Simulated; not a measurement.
in.yaml

```yaml
crystal:
  periodic: [false, false, false]
  atoms:
    - {symbol: N, position_ang: [0.000346, -0.000071, -0.066679]}
    - {symbol: H, position_ang: [0.938533, 0.012953, 0.313733]}
    - {symbol: H, position_ang: [-0.482601, 0.808210, 0.305505]}
    - {symbol: H, position_ang: [-0.460745, -0.820176, 0.307354]}
basis:
  gaussian: {orbitals: 6-31G}
magnetization: {spin_polarized: false, initial_magnetization: 2}
correlation: {method: sc_nevpt2, electrons: valence, active_space: {window: {electrons: 2, orbitals: 8}}}
```

```sh
$ dft run in.yaml --threads 1 --pin off --events-out ev --progress --plain --max-ram 2393MiB
```

The program prints:

```
228 factors; integrals over basis functions are off by at most 2.9e-4 eV
mean field evaluation 1: about -1521.0501 eV, gradient 9.3e0 eV
mean field evaluation 2: about -1521.0496 eV, gradient 9.3e0 eV
mean field evaluation 4: about -1521.3668 eV, gradient 2.5e-1 eV
mean field evaluation 8: about -1521.3668 eV, gradient 3.3e-6 eV
a density is far from that of the atoms, so the factors are made again for it
248 factors; integrals over basis functions are off by at most 4.0e-5 eV
mean field evaluation 16: about -1521.3669 eV, gradient 2.2e-6 eV
mean field -1521.36690139 eV, -55.9092024065 hartree, gradient 2.2e-6 eV, S^2 2.000000; 1 other end points of the search recorded, 0 dependent functions left out
reference -1521.36690139 eV, -55.9092024065 hartree; 6, 4 occupied and 9, 11 virtual orbitals, 248 factors
state -1521.41542157 eV, -55.9109854903 hartree
state -1521.41542157 eV, -55.9109854903 hartree; corrected -1524.12659007 eV, -56.0106190948 hartree
Total energy: -1524.12659007 eV, -56.0106190948 hartree
```

Ran on 1 thread of Arm Neoverse N1, shared host: 0.54 s wall, 0.15 GiB peak host memory.
